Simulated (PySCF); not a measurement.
Gas-phase reaction: 2 CH3OH + 6 C2H2 (acetylene) = 4 C3H4 (allene) + CH3COOH

Energies from PySCF, thermal terms from the rigid-rotor harmonic-oscillator model, ideal gas at 1 bar. The comparison is the NASA 1993 polynomial table, which mixes measured and estimated data. † marks an energy on the PBE0/def2-TZVP geometry and frequencies; other levels use their own. CCSD(T) freezes the core. 6-31G* has spherical d functions here. All species are closed-shell singlets. CCSD(T) isn't extrapolated to the basis-set limit; its ΔH°(298 K) is -704.8 kJ in def2-SVP and -648.0 kJ in def2-TZVPP. The harmonic model lacks anharmonicity and excited electronic states, which grow with temperature; levels with a mode under 35 cm⁻¹ are left out. Internal rotation in CH3OH, CH3COOH is treated as a harmonic vibration of one conformer, which makes the entropy rough.

log10 K (1 bar standard state):

```csv
T (K),table,BLYP/def2-TZVP†,CCSD(T)/def2-TZVPP†,HF/6-31G*
800,18.6,22.9,19.8,23.6
1200,4.6,7.6,5.5,8.1
1400,0.7,3.2,1.4,3.7
1800,-4.5,-2.5,-3.9,-2.1
2000,-6.3,-4.5,-5.8,-4.1
```
Ten kJ in ΔG° is worth 0.65 decades in K at 800 K and 0.26 at 2000 K.
